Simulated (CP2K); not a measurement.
# HNO3 (peroxynitrous acid): GFN1-xTB

Aim: the energy change on altering one bond length of HNO3 (peroxynitrous acid) at GFN1-xTB, from 2 runs. 

The results are computed with CP2K 2026.2.

5 further runs of the same task are left out: 5 that didn't finish.

### Step 1. The system as given

HNO3 has 5 atoms, charge 0, and is taken as a singlet. SMILES: `O=NOO`. The shape is that of a PBE0-D4/def2-TZVP optimisation. This is one conformer, not always the lowest.

Bond lengths: O1–N2 1.180 Å, N2–O3 1.353 Å, O3–O4 1.401 Å, O4–H5 0.984 Å. Angles: O1–N2–O3 114.6°, N2–O3–O4 114.1°, O3–O4–H5 101.0°.

### Step 2. The energy at GFN1-xTB

File qs.inp:

```
&GLOBAL
   PROJECT qs
   RUN_TYPE ENERGY
   PRINT_LEVEL MEDIUM
&END GLOBAL
&FORCE_EVAL
   METHOD QUICKSTEP
   &DFT
      &QS
         METHOD XTB
         EPS_DEFAULT 1.0E-10
         &XTB
            GFN_TYPE TBLITE
            &TBLITE
               METHOD GFN1
            &END TBLITE
            CHECK_ATOMIC_CHARGES F
         &END XTB
      &END QS
      &POISSON
         PERIODIC NONE
         POISSON_SOLVER ANALYTIC
      &END POISSON
      &SCF
         SCF_GUESS ATOMIC
         EPS_SCF 1.0E-07
         MAX_SCF 150
         ADDED_MOS 4
         &DIAGONALIZATION
            ALGORITHM STANDARD
         &END DIAGONALIZATION
         &MIXING
            METHOD DIRECT_P_MIXING
            ALPHA 0.4
         &END MIXING
         &SMEAR ON
            METHOD FERMI_DIRAC
            ELECTRONIC_TEMPERATURE [K] 300
         &END SMEAR
      &END SCF
      &PRINT
         &MOMENTS
            PERIODIC F
            REFERENCE COM
            MAX_MOMENT 1
         &END MOMENTS
         &MO ON
            ENERGIES T
            OCCUPATION_NUMBERS T
            NDIGITS 6
            &EACH
               QS_SCF 0
            &END EACH
            ADD_LAST NUMERIC
         &END MO
         &HIRSHFELD OFF
         &END HIRSHFELD
      &END PRINT
   &END DFT
   &SUBSYS
      &CELL
         ABC 13.9 13.7 13.7
         PERIODIC NONE
      &END CELL
      &COORD
         O      0.136350    -0.835310     0.979060
         N     -0.871770    -0.628300     0.400790
         O     -0.775090     0.288530    -0.589000
         O      0.508600     0.826880    -0.747550
         H      1.001920     0.348200    -0.043280
      &END COORD
      &TOPOLOGY
         &CENTER_COORDINATES
         &END CENTER_COORDINATES
      &END TOPOLOGY
   &END SUBSYS
&END FORCE_EVAL
```

Started as:

```console
OMP_NUM_THREADS=1 cp2k.psmp -i qs.inp -o qs.out
```

What it wrote:

```text
CP2K| version string:                                       CP2K version 2026.2
[...]
 GLOBAL| Method name                                                        CP2K
[...]
 GLOBAL| Run type                                                         ENERGY
[...]
                             - Atoms:                                          5
[...]
                             - Spherical basis functions:                     18
[...]
 Number of electrons:                                                         24
[...]
  *** SCF run converged in    12 steps ***
[...]
  Fermi energy:                                                -0.40199033770777
[...]
 TB_DIPOLE| Moment [Debye]         -0.49543108      -0.54275780       0.43533551
 TB_DIPOLE| Derivative [a.u.]       0.00000000       0.00000000       0.00000000
[...]
 ENERGY| Total FORCE_EVAL ( QS ) energy [hartree]            -17.599172357632465
[...]
```

Run time: 0.2 s. Hardware: 1 thread of Arm Neoverse V2, shared host.

### Step 3. The distorted shape

File job.inp:

```
&GLOBAL
    PROJECT job
    RUN_TYPE ENERGY
    PRINT_LEVEL MEDIUM
&END GLOBAL

&FORCE_EVAL
    METHOD Quickstep
    &DFT
        &QS
            METHOD XTB
            EPS_DEFAULT 1.0E-10
            &XTB
                GFN_TYPE TBLITE
                &TBLITE
                    METHOD GFN1
                &END TBLITE
                CHECK_ATOMIC_CHARGES F
            &END XTB
        &END QS
        &POISSON
            PERIODIC NONE
            POISSON_SOLVER ANALYTIC
        &END POISSON
        &SCF
            SCF_GUESS ATOMIC
            EPS_SCF 1.0E-07
            MAX_SCF 150
            ADDED_MOS 4
            &DIAGONALIZATION
                ALGORITHM STANDARD
            &END DIAGONALIZATION
            &MIXING
                METHOD DIRECT_P_MIXING
                ALPHA 0.4
            &END MIXING
            &SMEAR ON
                METHOD FERMI_DIRAC
                ELECTRONIC_TEMPERATURE [K] 300
            &END SMEAR
        &END SCF
        &PRINT
            &MOMENTS
                PERIODIC F
                REFERENCE COM
                MAX_MOMENT 1
            &END MOMENTS
            &MO ON
                ENERGIES T
                OCCUPATION_NUMBERS T
                NDIGITS 6
                &EACH
                    QS_SCF 0
                &END EACH
                ADD_LAST NUMERIC
            &END MO
            &HIRSHFELD OFF
            &END HIRSHFELD
        &END PRINT
    &END DFT
    &SUBSYS
        &CELL
            ABC 14.5 13.9 13.8
            PERIODIC NONE
        &END CELL
        &COORD
            O     -0.505486    -1.104481     1.058334
            N     -1.513606    -0.897471     0.480064
            O     -1.416926     0.019359    -0.509726
            O      0.508600     0.826880    -0.747550
            H      1.001920     0.348200    -0.043280
        &END COORD
        &TOPOLOGY
            &CENTER_COORDINATES
            &END CENTER_COORDINATES
        &END TOPOLOGY
    &END SUBSYS
&END FORCE_EVAL
```

Started as:

```console
OMP_NUM_THREADS=1 cp2k.psmp -i job.inp -o job.out
```

What it wrote:

```text
CP2K| version string:                                       CP2K version 2026.2
[...]
 GLOBAL| Method name                                                        CP2K
[...]
 GLOBAL| Run type                                                         ENERGY
[...]
                             - Atoms:                                          5
[...]
                             - Spherical basis functions:                     18
[...]
 Number of electrons:                                                         24
[...]
  *** SCF run converged in    20 steps ***
[...]
  Fermi energy:                                                -0.50854585027392
[...]
 TB_DIPOLE| Moment [Debye]         -1.09836198      -1.95361668       1.80199757
 TB_DIPOLE| Derivative [a.u.]       0.00000000       0.00000000       0.00000000
[...]
 ENERGY| Total FORCE_EVAL ( QS ) energy [hartree]            -17.499281507921214
[...]
```

It took 0.2 s on 1 thread of Arm Neoverse V2, shared host.

### Step 4. Summary of results

Level: GFN1-xTB.

| quantity | value |
| --- | --- |
| first shape: total energy | -17.59917 Eh |
| first shape: dipole moment (from atomic charges alone) | 0.85 D |
| first shape: HOMO energy | -13.66 eV |
| first shape: LUMO energy | -10.04 eV |
| first shape: HOMO–LUMO gap | 3.62 eV |
| first shape: dispersion energy | -2.13 kJ/mol |
| distorted shape: total energy | -17.49928 Eh |
| distorted shape: dipole moment (from atomic charges alone) | 2.88 D |
| distorted shape: HOMO energy | -14.54 eV |
| distorted shape: LUMO energy | -13.14 eV |
| distorted shape: HOMO–LUMO gap | 1.40 eV |
| distorted shape: dispersion energy | -2.27 kJ/mol |
| energy change with the O3–O4 bond stretched from 1.401 to 2.101 Å | 2.718 eV |

One bond (distorted shape) is far stretched, which a spin-restricted single reference describes badly. With the O3–O4 bond stretched from 1.401 to 2.101 Å the energy rises by 2.72 eV (262 kJ/mol). The first shape isn't relaxed at this level, so the change isn't measured from a minimum. A restricted reference can't describe the breaking bond well at this length. The dipole (first shape) comes from point charges on the atoms alone, without atomic dipoles, so it is partial. The dipole (distorted shape) comes from point charges on the atoms alone, without atomic dipoles, so it is partial.
